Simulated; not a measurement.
Consider vertical energies of changing the electron count of C₃H₅O₂ (charge +1), SMILES COCC#[O+] (the DFT code, driven from Python).

The script, `ip_c3h5o2.py`:
```python
'''Vertical ionisation energy of C3H5O2(+).'''

import dft as az
from ase import Atoms


def energy(molecule, charge=0, unpaired=0):
    calc = molecule.calculation().basis(gaussian='6-31G').functional('r2scan').accuracy('high')
    if charge:
        calc = calc.charge(charge)
    if unpaired:
        calc = calc.spin('collinear', total=unpaired)
    report = calc.run(threads=1, backend='cpu').report
    if report['published_state_doubts']:
        print('  doubts:', report['published_state_doubts'])
    return report['free_energy_ev']

atoms = Atoms(['C', 'O', 'C', 'C', 'O', 'H', 'H', 'H', 'H', 'H'], positions=[
    [-1.3484, 0.12, -0.3205],
    [-0.4654, -0.8035, 0.2789],
    [0.73, -0.1562, 0.6679],
    [1.7059, -0.1921, -0.4278],
    [2.4557, -0.2195, -1.2703],
    [-0.8773, 0.6295, -1.1907],
    [-1.7024, 0.8681, 0.4226],
    [-2.2366, -0.4302, -0.6934],
    [1.1613, -0.7109, 1.5264],
    [0.5772, 0.8949, 1.0069],
])
mol = az.Crystal.molecule_from_ase(atoms)

# total-energy differences at one geometry
parent = energy(mol, 1, 0)
cation = energy(mol, 2, 1)
print(f'E(N)   = {parent:.5f} eV')
print(f'E(N-1) = {cation:.5f} eV  (1 unpaired)')
print(f'vertical ionisation energy {cation - parent:.3f} eV')
```

What does it cost to change the electron count at this fixed geometry?

At this unrelaxed geometry removing an electron costs 16.28 eV.

The run itself:

```console
$ python ip_c3h5o2.py
E(N)   = -7270.09864 eV
E(N-1) = -7253.81659 eV  (1 unpaired)
vertical ionisation energy 16.282 eV
```

Caveats:
- The settings weren't tested for convergence.
- The geometry is a force-field or estimated start, not a minimum of this method, and the basis set is short of its limit. All parts are taken at fixed geometry, without zero-point energy. At an unrelaxed start these energies can be a whole eV from those at the minimum, and a small affinity can change sign.
- It ran for 15 s on 1 thread of Intel(R) Xeon(R) Processor @ 2.30GHz (shared host), peak memory 0.47 GiB.
